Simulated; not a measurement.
Reactions of `NC#CO`.

Computed with an electronic-structure code on PBE0-D4/def2-TZVP structures; ΔE is electronic, products minus reactants. CBS: MP2 limit from def2 TZ/QZ plus the TZ coupled-cluster correction, frozen cores. This one scheme is used for every species, atoms too. Functionals use def2-TZVPP. Open shells (•) are unrestricted, without spin–orbit coupling. Spin–orbit coupling would lower the free atoms: a little for C, O. Each species was taken in one conformer, which may not be the lowest.

```json
{"reaction": "`NC#CO` → `NC=C=O`", "CCSD(T)/CBS(def2) (eV)": "?"}
{"reaction": "`NC#CO` → `N=C=CO`", "CCSD(T)/CBS(def2) (eV)": "-0.59"}
{"reaction": "`NC#CO` → `OC1=CN1`", "CCSD(T)/CBS(def2) (eV)": "?"}
{"reaction": "`NC#CO` + H₂ → `C#CO` + NH₃", "CCSD(T)/CBS(def2) (eV)": "?"}
{"reaction": "`NC#CO` → 2 C• + 3 H• + N• + O•", "CCSD(T)/CBS(def2) (eV)": "28.79"}
{"reaction": "`NC#CO` + H₂O → `OC#CO` + NH₃", "CCSD(T)/CBS(def2) (eV)": "0.49"}
{"reaction": "`NC#CO` → `N=C1CO1`", "CCSD(T)/CBS(def2) (eV)": "-0.64"}
{"reaction": "`NC#CO` → `OC1=NC1`", "CCSD(T)/CBS(def2) (eV)": "-0.51"}
{"reaction": "`NC#CO` + NH₃ → `NC#CN` + H₂O", "CCSD(T)/CBS(def2) (eV)": "-0.47"}
{"reaction": "`NC#CO` → `C=NC=O`", "CCSD(T)/CBS(def2) (eV)": "-1.54"}
```

(1) Fill in the missing values. (An estimate is asked.)

Largest T1 diagnostic: 0.016, for `C=NC=O`.

Answers

(1) Computed: `NC#CO` → `NC=C=O`: -1.17 eV; `NC#CO` → `OC1=CN1`: +1.14 eV; `NC#CO` + H₂ → `C#CO` + NH₃: -0.99 eV.

Wall times of runs on species here (2 to 8 atoms): PBE0-D4/def2-TZVPP single point (13 runs), 0.05 to 3 s each; PBE0-D4/def2-TZVP relaxation (13 runs), 0.15 to 45 s each; CCSD(T)/def2-TZVPP single point (13 runs), 0.1 to 54 s each; PBE0-D4/def2-TZVP vibrational analysis (13 runs), 0.15 s to 1.8 min each. They ran on 2 to 4 threads of various AMD EPYC, Arm Neoverse and Intel Xeon processors (where recorded). Some hosts were shared, and the program was a development build.
